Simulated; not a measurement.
Ideal-gas functions of CH3NOS (`N=C(O)S`) at 400 K and 1 bar, from a frequency run at PBE0-D4/def2-TZVP.

Molar mass 77.11 g/mol, point group Cs (symmetry number 1), electronic degeneracy 1, moments of inertia 44.945, 99.182, 144.127 u Å². Harmonic wavenumbers (cm⁻¹, unscaled): 238, 363, 477, 512, 653, 712, 786, 946, 1067, 1220, 1379, 1732, 2733, 3591, 3782.

Use S(trans) = R[1.5 ln M + 2.5 ln T − 1.1517]; rotational temperatures θ = 24.2544 K / I; S(rot) = R[ln(√π/σ · √(T³/θAθBθC)) + 1.5]; for each mode x = 1.438777 ν̃/T, S = R[x/(eˣ − 1) − ln(1 − e⁻ˣ)] and H = RT x/(eˣ − 1); 1 cm⁻¹ = 0.0119627 kJ/mol; R = 8.31446 J/(mol·K).

**Question.** By hand: the entropy, in J/(mol·K).

**Answer.** Translation 169.2. Rotation: θ = 0.5396, 0.2445, 0.1683 K, giving 107.8. Vibration, mode by mode: 9.86, 6.66, 4.78, 4.32, 2.90, 2.45, 1.99, 1.26, 0.88, 0.56, 0.35, 0.12, 0.00, 0.00, 0.00, in all 36.1. Electronic 0.0. Sum 313.1 J/(mol·K).

**Question.** By hand: H − E and G − E in kJ/mol, counted from the electronic energy.

**Answer.** Zero-point energy ½ × 20191 × 0.0119627 = 120.8; thermal vibration 9.3; translation, rotation and pV give 4 RT = 13.3. H − E = 143.4 kJ/mol, and G − E = 143.4 − 400 × 313.1/1000 = 18.2 kJ/mol.

Vibration gives 12 % of the entropy. The sum counts one conformer and one mirror image; others add a mixing term.

Wall times of runs on this molecule (7 atoms): PBE0-D4/def2-TZVP relaxation, 21 s; PBE0-D4/def2-TZVP vibrational analysis, 88 s. They ran on 2 threads of AMD EPYC 7R43. The hosts were shared with other jobs. The program was a development build.
